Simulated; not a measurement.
# Si2S: geometry and frequencies at several levels

Aim: geometry and frequencies at several levels, for Si2S, with the cost of each level.

Computed with an electronic-structure code (the levels named in each step, unless a step's input says otherwise).

### Step 1. Starting point

Bond lengths: Si1–Si2 2.288 Å, Si1–S3 2.240 Å, Si2–S3 2.242 Å. Angles: Si1–Si2–S3 59.3°, Si2–Si1–S3 59.4°, Si1–S3–Si2 61.4°.

Coordinates:

```xyz
3

Si   -1.0992   -0.6479    0.4103
Si   -0.1823    1.1612   -0.6477
S     1.1224   -0.4496    0.2079
```

### Step 2. A rough first relaxation, PBE-D4/def2-SVP

File input.yaml:

```yaml
crystal:
  periodic: [false, false, false]
  atoms:
    - { symbol: Si, position_ang: [-1.09923, -0.64791, 0.41031] }
    - { symbol: Si, position_ang: [-0.18226, 1.16116, -0.6477] }
    - { symbol: S, position_ang: [1.12245, -0.44955, 0.20793] }
basis:
  gaussian: { orbitals: def2-SVP }
hamiltonian:
  xc: pbe
  dispersion: d4
relax:
  f_tol: 0.03
  max_steps: 200
```

Started as:

```
$ dft run input.yaml --threads 2 --pin off --max-ram 5120MiB --backend cpu --events-out ev --progress --plain --runs-dir out
```

What it wrote (excerpt; [...] marks lines left out):

```text
Warning: RAYON_NUM_THREADS=2 ignored (pool sized by the plan → 2); use --threads N
[...]
Functional definition: PBE
[...]
597 factors; their error is unknown
[...]
mean field -26568.77603010 eV, -976.3845101429 hartree, gradient 1.9e-5 eV, S^2 0.000000; 3 other end points of the search recorded, 0 dependent functions left out
[...]
reference -26568.77605595 eV, -976.3845110929 hartree; 22, 22 occupied and 32, 32 virtual orbitals, 597 factors
relax step   1: F+E_penalty+E_count = -26568.90663160 eV  Δ(F+E_penalty+E_count) = +0.000e0 eV  max|allowed force component| = 1.416e0 eV/Å  Δτ_max = 0.0000 Å  (72 SCF iters, accepted)
[...]
relax step   2: F+E_penalty+E_count = -26569.06211740 eV  Δ(F+E_penalty+E_count) = -1.555e-1 eV  max|allowed force component| = 3.866e-1 eV/Å  Δτ_max = 0.0611 Å  (29 SCF iters, accepted)
[...]
relax step   3: F+E_penalty+E_count = -26569.07053703 eV  Δ(F+E_penalty+E_count) = -8.420e-3 eV  max|allowed force component| = 1.934e-2 eV/Å  Δτ_max = 0.0204 Å  (29 SCF iters, accepted)
597 factors; their error is unknown
[...]
mean field -26568.93990548 eV, -976.3905324522 hartree, gradient 2.3e-5 eV, S^2 0.000000; 4 other end points of the search recorded, 0 dependent functions left out
[...]
reference -26568.93993150 eV, -976.3905334081 hartree; 22, 22 occupied and 32, 32 virtual orbitals, 597 factors
Total energy: -26569.07056304 eV, -976.3953340288 hartree
Atom 0 at    -1.089317    -0.715092     0.447810 Å, force    -0.015575    -0.007948     0.005118 eV/Å
Atom 1 at    -0.117996     1.197740    -0.670955 Å, force    -0.003768     0.015835    -0.008780 eV/Å
Atom 2 at     1.048273    -0.418948     0.193685 Å, force     0.019343    -0.007887     0.003662 eV/Å
Dipole moment:    -0.111931     0.044731    -0.020679 e Å
```

Run time: 3.2 s. Hardware: 2 threads of Intel Xeon Platinum 8259CL at 2.50GHz (Skylake/Cascade Lake), shared host; peak memory 0.12 GiB.

Step by step:

```
step  E - E(step 1) (eV)  largest force component (eV/Å)
   1              0.0000                          1.4162
   2             -0.1555                          0.3866
   3             -0.1639                          0.0193
```

Step 1 is the start.

Before: Bond lengths: Si1–Si2 2.288 Å, Si1–S3 2.240 Å, Si2–S3 2.242 Å. Angles: Si1–Si2–S3 59.3°, Si2–Si1–S3 59.4°, Si1–S3–Si2 61.4°.

After: Bond lengths: Si1–Si2 2.420 Å, Si1–S3 2.173 Å, Si2–S3 2.173 Å. Angles: Si1–Si2–S3 56.2°, Si2–Si1–S3 56.2°, Si1–S3–Si2 67.7°.

### Step 3. Relaxation, HF/STO-3G

File input.yaml:

```yaml
crystal:
  periodic: [false, false, false]
  atoms:
    - { symbol: Si, position_ang: [-1.08931705, -0.71509242, 0.44781045] }
    - { symbol: Si, position_ang: [-0.11799611, 1.19774047, -0.67095538] }
    - { symbol: S, position_ang: [1.04827316, -0.41894806, 0.19368494] }
basis:
  gaussian: { orbitals: STO-3G }
hamiltonian:
  xc: hf
relax:
  f_tol: 0.002
  max_steps: 150
```

Started as:

```
$ dft run input.yaml --threads 2 --pin off --max-ram 5120MiB --backend cpu --events-out ev --progress --plain --runs-dir out
```

What it wrote (excerpt; [...] marks lines left out):

```text
Warning: RAYON_NUM_THREADS=2 ignored (pool sized by the plan → 2); use --threads N
[...]
Functional definition: HF
[...]
327 factors; integrals over basis functions are off by at most 6.0e-6 eV
[...]
mean field -26239.99074377 eV, -964.3018737289 hartree, gradient 1.9e-5 eV, S^2 0.000000; 0 other end points of the search recorded, 0 dependent functions left out
[...]
reference -26239.99074377 eV, -964.3018737289 hartree; 22, 22 occupied and 5, 5 virtual orbitals, 327 factors
relax step   1: F+E_penalty+E_count = -26239.99074377 eV  Δ(F+E_penalty+E_count) = +0.000e0 eV  max|allowed force component| = 3.185e0 eV/Å  Δτ_max = 0.0000 Å  (29 SCF iters, accepted)
[...]
relax step   5: F+E_penalty+E_count = -26240.37014314 eV  Δ(F+E_penalty+E_count) = -2.026e-4 eV  max|allowed force component| = 4.868e-2 eV/Å  Δτ_max = 0.0033 Å  (26 SCF iters, accepted)
[...]
relax step   6: F+E_penalty+E_count = -26240.37018010 eV  Δ(F+E_penalty+E_count) = -3.696e-5 eV  max|allowed force component| = 3.833e-4 eV/Å  Δτ_max = 0.0009 Å  (24 SCF iters, accepted)
327 factors; integrals over basis functions are off by at most 7.1e-6 eV
mean field -26240.37018010 eV, -964.3158177571 hartree, gradient 2.4e-5 eV, S^2 0.000000; 1 other end points of the search recorded, 0 dependent functions left out
[...]
reference -26240.37018010 eV, -964.3158177571 hartree; 22, 22 occupied and 5, 5 virtual orbitals, 327 factors
Total energy: -26240.37018010 eV, -964.3158177571 hartree
Atom 0 at    -1.039475    -0.659911     0.414648 Å, force     0.000240     0.000019    -0.000020 eV/Å
Atom 1 at    -0.131567     1.128069    -0.631094 Å, force     0.000143    -0.000172     0.000091 eV/Å
Atom 2 at     1.012002    -0.404458     0.186987 Å, force    -0.000383     0.000153    -0.000071 eV/Å
Dipole moment:    -0.236124     0.094380    -0.043634 e Å
```

Wall time 1.5 s (2 threads of Intel Xeon Platinum 8259CL at 2.50GHz (Skylake/Cascade Lake), shared host); peak memory 0.09 GiB.

The steps of the relaxation:

| step | energy from step 1 (eV) | largest force component (eV/Å) |
| --- | --- | --- |
| 1 | 0.0000 | 3.1851 |
| 2 | -0.2771 | 1.8429 |
| 3 | -0.3760 | 0.3661 |
| 4 | -0.3792 | 0.1235 |
| 5 | -0.3794 | 0.0487 |
| 6 | -0.3794 | 0.0004 |

Step 1 is the start.

Before: Bond lengths: Si1–Si2 2.420 Å, Si1–S3 2.173 Å, Si2–S3 2.173 Å. Angles: Si1–Si2–S3 56.2°, Si2–Si1–S3 56.2°, Si1–S3–Si2 67.7°.

After: Bond lengths: Si1–Si2 2.262 Å, Si1–S3 2.080 Å, Si2–S3 2.080 Å. Angles: Si1–Si2–S3 57.1°, Si2–Si1–S3 57.1°, Si1–S3–Si2 65.9°.

### Step 4. Frequencies, HF/STO-3G

File input.yaml:

```yaml
crystal:
  periodic: [false, false, false]
  atoms:
    - { symbol: Si, position_ang: [-1.03947527, -0.65991084, 0.41464765] }
    - { symbol: Si, position_ang: [-0.13156712, 1.12806885, -0.63109428] }
    - { symbol: S, position_ang: [1.01200239, -0.40445802, 0.18698664] }
basis:
  gaussian: { orbitals: STO-3G }
hamiltonian:
  xc: hf
phonons: {}
```

Started as:

```
$ dft run input.yaml --threads 2 --pin off --max-ram 5120MiB --backend cpu --events-out ev --progress --plain --runs-dir out
```

What it wrote (excerpt; [...] marks lines left out):

```text
Warning: RAYON_NUM_THREADS=2 ignored (pool sized by the plan → 2); use --threads N
[...]
Functional definition: HF
[...]
327 factors; integrals over basis functions are off by at most 7.5e-6 eV
[...]
mean field -26240.37018032 eV, -964.3158177649 hartree, gradient 2.5e-6 eV, S^2 0.000000; 0 other end points of the search recorded, 0 dependent functions left out
[...]
reference -26240.37018032 eV, -964.3158177649 hartree; 22, 22 occupied and 5, 5 virtual orbitals, 327 factors
[...]
327 factors; integrals over basis functions are off by at most 7.5e-6 eV
[...]
mean field -26240.37012483 eV, -964.3158157260 hartree, gradient 7.4e-6 eV, S^2 0.000000; 0 other end points of the search recorded, 0 dependent functions left out
[...]
reference -26240.37012483 eV, -964.3158157260 hartree; 22, 22 occupied and 5, 5 virtual orbitals, 327 factors
[...]
327 factors; integrals over basis functions are off by at most 7.5e-6 eV
[...]
mean field -26240.37012611 eV, -964.3158157727 hartree, gradient 7.5e-6 eV, S^2 0.000000; 0 other end points of the search recorded, 0 dependent functions left out
[...]
reference -26240.37012611 eV, -964.3158157727 hartree; 22, 22 occupied and 5, 5 virtual orbitals, 327 factors
[...]
327 factors; integrals over basis functions are off by at most 7.5e-6 eV
mean field -26240.37012715 eV, -964.3158158111 hartree, gradient 7.4e-6 eV, S^2 0.000000; 0 other end points of the search recorded, 0 dependent functions left out
[...]
reference -26240.37012715 eV, -964.3158158111 hartree; 22, 22 occupied and 5, 5 virtual orbitals, 327 factors
Total energy: -26240.37018032 eV, -964.3158177649 hartree
Atom 0 at    -1.039475    -0.659911     0.414648 Å, force     0.000239     0.000020    -0.000021 eV/Å
Atom 1 at    -0.131567     1.128069    -0.631094 Å, force     0.000142    -0.000172     0.000091 eV/Å
Atom 2 at     1.012002    -0.404458     0.186987 Å, force    -0.000382     0.000153    -0.000071 eV/Å
Dipole moment:    -0.236124     0.094380    -0.043634 e Å
Vibrations: 574.22 574.35 789.25 cm⁻¹, zero-point energy 0.120130 eV
```

It took 1.3 s on 2 threads of Intel Xeon Platinum 8259CL at 2.50GHz (Skylake/Cascade Lake), shared host; peak memory 0.09 GiB.

Harmonic frequencies (cm⁻¹; negative: imaginary): 574, 574, 789.

### Step 5. Relaxation, HF/6-31G*

File input.yaml:

```yaml
crystal:
  periodic: [false, false, false]
  atoms:
    - { symbol: Si, position_ang: [-1.08931705, -0.71509242, 0.44781045] }
    - { symbol: Si, position_ang: [-0.11799611, 1.19774047, -0.67095538] }
    - { symbol: S, position_ang: [1.04827316, -0.41894806, 0.19368494] }
basis:
  gaussian: { orbitals: "6-31G*" }
hamiltonian:
  xc: hf
relax:
  f_tol: 0.002
  max_steps: 150
```

Started as:

```
$ dft run input.yaml --threads 2 --pin off --max-ram 5120MiB --backend cpu --events-out ev --progress --plain --runs-dir out
```

What it wrote (excerpt; [...] marks lines left out):

```text
Warning: RAYON_NUM_THREADS=2 ignored (pool sized by the plan → 2); use --threads N
[...]
Functional definition: HF
[...]
517 factors; integrals over basis functions are off by at most 1.7e-4 eV
[...]
mean field -26539.69990766 eV, -975.3159823518 hartree, gradient 2.6e-5 eV, S^2 0.000000; 0 other end points of the search recorded, 0 dependent functions left out
[...]
reference -26539.69990766 eV, -975.3159823518 hartree; 22, 22 occupied and 35, 35 virtual orbitals, 517 factors
relax step   1: F+E_penalty+E_count = -26539.69990766 eV  Δ(F+E_penalty+E_count) = +0.000e0 eV  max|allowed force component| = 9.298e-1 eV/Å  Δτ_max = 0.0000 Å  (41 SCF iters, accepted)
[...]
relax step   3: F+E_penalty+E_count = -26539.73134916 eV  Δ(F+E_penalty+E_count) = -1.281e-3 eV  max|allowed force component| = 2.060e-2 eV/Å  Δτ_max = 0.0069 Å  (31 SCF iters, accepted)
[...]
relax step   4: F+E_penalty+E_count = -26539.73136145 eV  Δ(F+E_penalty+E_count) = -1.229e-5 eV  max|allowed force component| = 9.171e-4 eV/Å  Δτ_max = 0.0008 Å  (32 SCF iters, accepted)
517 factors; integrals over basis functions are off by at most 2.0e-4 eV
mean field -26539.73136145 eV, -975.3171382573 hartree, gradient 1.3e-5 eV, S^2 0.000000; 1 other end points of the search recorded, 0 dependent functions left out
[...]
reference -26539.73136145 eV, -975.3171382573 hartree; 22, 22 occupied and 35, 35 virtual orbitals, 517 factors
Total energy: -26539.73136145 eV, -975.3171382573 hartree
Atom 0 at    -1.070352    -0.704931     0.441305 Å, force    -0.000090    -0.000917     0.000521 eV/Å
Atom 1 at    -0.114017     1.178416    -0.660215 Å, force     0.000714     0.000669    -0.000406 eV/Å
Atom 2 at     1.025330    -0.409785     0.189450 Å, force    -0.000624     0.000248    -0.000115 eV/Å
Dipole moment:    -0.260704     0.104205    -0.048176 e Å
```

Wall time 3.2 s (2 threads of Intel Xeon Platinum 8259CL at 2.50GHz (Skylake/Cascade Lake), shared host); peak memory 0.11 GiB.

Relaxation path:

```
step  E - E(step 1) (eV)  largest force component (eV/Å)
   1              0.0000                          0.9298
   2             -0.0302                          0.2166
   3             -0.0314                          0.0206
   4             -0.0315                          0.0009
```

Step 1 is the start.

Before: Bond lengths: Si1–Si2 2.420 Å, Si1–S3 2.173 Å, Si2–S3 2.173 Å. Angles: Si1–Si2–S3 56.2°, Si2–Si1–S3 56.2°, Si1–S3–Si2 67.7°.

After: Bond lengths: Si1–Si2 2.382 Å, Si1–S3 2.131 Å, Si2–S3 2.131 Å. Angles: Si1–Si2–S3 56.0°, Si2–Si1–S3 56.0°, Si1–S3–Si2 68.0°.

### Step 6. Frequencies, HF/6-31G*

File input.yaml:

```yaml
crystal:
  periodic: [false, false, false]
  atoms:
    - { symbol: Si, position_ang: [-1.07035219, -0.70493086, 0.44130509] }
    - { symbol: Si, position_ang: [-0.11401737, 1.17841602, -0.6602146] }
    - { symbol: S, position_ang: [1.02532956, -0.40978516, 0.18944952] }
basis:
  gaussian: { orbitals: "6-31G*" }
hamiltonian:
  xc: hf
phonons: {}
```

Started as:

```
$ dft run input.yaml --threads 2 --pin off --max-ram 5120MiB --backend cpu --events-out ev --progress --plain --runs-dir out
```

What it wrote (excerpt; [...] marks lines left out):

```text
Warning: RAYON_NUM_THREADS=2 ignored (pool sized by the plan → 2); use --threads N
[...]
Functional definition: HF
[...]
517 factors; integrals over basis functions are off by at most 1.5e-4 eV
[...]
mean field -26539.73136121 eV, -975.3171382483 hartree, gradient 2.2e-5 eV, S^2 0.000000; 0 other end points of the search recorded, 0 dependent functions left out
[...]
reference -26539.73136121 eV, -975.3171382483 hartree; 22, 22 occupied and 35, 35 virtual orbitals, 517 factors
[...]
517 factors; integrals over basis functions are off by at most 1.5e-4 eV
[...]
mean field -26539.73132986 eV, -975.3171370962 hartree, gradient 2.1e-6 eV, S^2 0.000000; 0 other end points of the search recorded, 0 dependent functions left out
[...]
reference -26539.73132986 eV, -975.3171370962 hartree; 22, 22 occupied and 35, 35 virtual orbitals, 517 factors
[...]
517 factors; integrals over basis functions are off by at most 1.5e-4 eV
[...]
mean field -26539.73132684 eV, -975.3171369854 hartree, gradient 3.3e-6 eV, S^2 0.000000; 0 other end points of the search recorded, 0 dependent functions left out
[...]
reference -26539.73132684 eV, -975.3171369854 hartree; 22, 22 occupied and 35, 35 virtual orbitals, 517 factors
[...]
517 factors; integrals over basis functions are off by at most 1.5e-4 eV
mean field -26539.73132868 eV, -975.3171370529 hartree, gradient 3.5e-6 eV, S^2 0.000000; 0 other end points of the search recorded, 0 dependent functions left out
[...]
reference -26539.73132868 eV, -975.3171370529 hartree; 22, 22 occupied and 35, 35 virtual orbitals, 517 factors
Total energy: -26539.73136121 eV, -975.3171382483 hartree
Atom 0 at    -1.070352    -0.704931     0.441305 Å, force    -0.000092    -0.000917     0.000521 eV/Å
Atom 1 at    -0.114017     1.178416    -0.660215 Å, force     0.000713     0.000669    -0.000406 eV/Å
Atom 2 at     1.025330    -0.409785     0.189450 Å, force    -0.000621     0.000248    -0.000115 eV/Å
Dipole moment:    -0.260704     0.104204    -0.048176 e Å
Vibrations: 416.20 449.46 613.32 cm⁻¹, zero-point energy 0.091685 eV
```

Wall time 3.7 s (2 threads of Intel Xeon Platinum 8259CL at 2.50GHz (Skylake/Cascade Lake), shared host); peak memory 0.11 GiB.

Harmonic frequencies (cm⁻¹; negative: imaginary): 416, 449, 613.

### Step 7. Relaxation, LDA/def2-SVP

File input.yaml:

```yaml
crystal:
  periodic: [false, false, false]
  atoms:
    - { symbol: Si, position_ang: [-1.08931705, -0.71509242, 0.44781045] }
    - { symbol: Si, position_ang: [-0.11799611, 1.19774047, -0.67095538] }
    - { symbol: S, position_ang: [1.04827316, -0.41894806, 0.19368494] }
basis:
  gaussian: { orbitals: def2-SVP }
hamiltonian:
  xc: lda
relax:
  f_tol: 0.002
  max_steps: 150
```

Started as:

```
$ dft run input.yaml --threads 2 --pin off --max-ram 5120MiB --backend cpu --events-out ev --progress --plain --runs-dir out
```

What it wrote (excerpt; [...] marks lines left out):

```text
Warning: RAYON_NUM_THREADS=2 ignored (pool sized by the plan → 2); use --threads N
[...]
Functional definition: SPW92
[...]
597 factors; their error is unknown
[...]
mean field -26481.58274908 eV, -973.1802161674 hartree, gradient 3.0e-5 eV, S^2 0.000000; 0 other end points of the search recorded, 0 dependent functions left out
[...]
reference -26481.58277365 eV, -973.1802170702 hartree; 22, 22 occupied and 32, 32 virtual orbitals, 597 factors
relax step   1: F+E_penalty+E_count = -26481.58274908 eV  Δ(F+E_penalty+E_count) = +0.000e0 eV  max|allowed force component| = 3.799e-1 eV/Å  Δτ_max = 0.0000 Å  (28 SCF iters, accepted)
[...]
relax step   3: F+E_penalty+E_count = -26481.58867851 eV  Δ(F+E_penalty+E_count) = -4.417e-4 eV  max|allowed force component| = 5.157e-3 eV/Å  Δτ_max = 0.0039 Å  (28 SCF iters, accepted)
[...]
relax step   4: F+E_penalty+E_count = -26481.58867944 eV  Δ(F+E_penalty+E_count) = -9.319e-7 eV  max|allowed force component| = 1.606e-4 eV/Å  Δτ_max = 0.0002 Å  (19 SCF iters, accepted)
597 factors; their error is unknown
[...]
mean field -26481.58867944 eV, -973.1804341040 hartree, gradient 2.0e-5 eV, S^2 0.000000; 4 other end points of the search recorded, 0 dependent functions left out
[...]
reference -26481.58870403 eV, -973.1804350076 hartree; 22, 22 occupied and 32, 32 virtual orbitals, 597 factors
Total energy: -26481.58870403 eV, -973.1804350076 hartree
Atom 0 at    -1.080585    -0.709964     0.444561 Å, force    -0.000005    -0.000161     0.000091 eV/Å
Atom 1 at    -0.116548     1.188551    -0.665829 Å, force     0.000132     0.000110    -0.000068 eV/Å
Atom 2 at     1.038093    -0.414887     0.191808 Å, force    -0.000127     0.000050    -0.000023 eV/Å
Dipole moment:    -0.093771     0.037480    -0.017328 e Å
```

It took 2.2 s on 2 threads of Intel Xeon Platinum 8259CL at 2.50GHz (Skylake/Cascade Lake), shared host; peak memory 0.11 GiB.

Step by step:

```
step  energy from step 1 (eV)  largest force component (eV/Å)
   1                   0.0000                          0.3799
   2                  -0.0055                          0.1152
   3                  -0.0059                          0.0052
   4                  -0.0059                          0.0002
```

Step 1 is the start.

Before: Bond lengths: Si1–Si2 2.420 Å, Si1–S3 2.173 Å, Si2–S3 2.173 Å. Angles: Si1–Si2–S3 56.2°, Si2–Si1–S3 56.2°, Si1–S3–Si2 67.7°.

After: Bond lengths: Si1–Si2 2.401 Å, Si1–S3 2.154 Å, Si2–S3 2.154 Å. Angles: Si1–Si2–S3 56.1°, Si2–Si1–S3 56.1°, Si1–S3–Si2 67.8°.

### Step 8. Frequencies, LDA/def2-SVP

File input.yaml:

```yaml
crystal:
  periodic: [false, false, false]
  atoms:
    - { symbol: Si, position_ang: [-1.08058466, -0.70996392, 0.44456139] }
    - { symbol: Si, position_ang: [-0.11654803, 1.18855057, -0.66582943] }
    - { symbol: S, position_ang: [1.03809269, -0.41488666, 0.19180805] }
basis:
  gaussian: { orbitals: def2-SVP }
hamiltonian:
  xc: lda
phonons: {}
```

Started as:

```
$ dft run input.yaml --threads 2 --pin off --max-ram 5120MiB --backend cpu --events-out ev --progress --plain --runs-dir out
```

What it wrote (excerpt; [...] marks lines left out):

```text
Warning: RAYON_NUM_THREADS=2 ignored (pool sized by the plan → 2); use --threads N
[...]
Functional definition: SPW92
[...]
597 factors; their error is unknown
[...]
mean field -26481.58867944 eV, -973.1804341040 hartree, gradient 1.3e-5 eV, S^2 0.000000; 3 other end points of the search recorded, 0 dependent functions left out
[...]
reference -26481.58870403 eV, -973.1804350076 hartree; 22, 22 occupied and 32, 32 virtual orbitals, 597 factors
[...]
597 factors; their error is unknown
[...]
mean field -26481.58865439 eV, -973.1804331834 hartree, gradient 2.7e-6 eV, S^2 0.000000; 0 other end points of the search recorded, 0 dependent functions left out
[...]
reference -26481.58867898 eV, -973.1804340871 hartree; 22, 22 occupied and 32, 32 virtual orbitals, 597 factors
[...]
597 factors; their error is unknown
[...]
597 factors; their error is unknown
mean field -26481.58864985 eV, -973.1804330164 hartree, gradient 6.3e-7 eV, S^2 0.000000; 0 other end points of the search recorded, 0 dependent functions left out
[...]
reference -26481.58867444 eV, -973.1804339200 hartree; 22, 22 occupied and 32, 32 virtual orbitals, 597 factors
[...]
597 factors; their error is unknown
[...]
mean field -26481.58865014 eV, -973.1804330271 hartree, gradient 1.7e-6 eV, S^2 0.000000; 0 other end points of the search recorded, 0 dependent functions left out
[...]
reference -26481.58867473 eV, -973.1804339306 hartree; 22, 22 occupied and 32, 32 virtual orbitals, 597 factors
Total energy: -26481.58870403 eV, -973.1804350076 hartree
Atom 0 at    -1.080585    -0.709964     0.444561 Å, force    -0.000005    -0.000161     0.000091 eV/Å
Atom 1 at    -0.116548     1.188551    -0.665829 Å, force     0.000133     0.000110    -0.000068 eV/Å
Atom 2 at     1.038093    -0.414887     0.191808 Å, force    -0.000128     0.000051    -0.000024 eV/Å
Dipole moment:    -0.093772     0.037481    -0.017328 e Å
Vibrations: 382.72 437.90 570.42 cm⁻¹, zero-point energy 0.086234 eV
```

Run time: 2.4 s. Hardware: 2 threads of Intel Xeon Platinum 8259CL at 2.50GHz (Skylake/Cascade Lake), shared host; peak memory 0.11 GiB.

Harmonic frequencies (cm⁻¹; negative: imaginary): 383, 438, 570.

(Continued in part 2 of 2.)
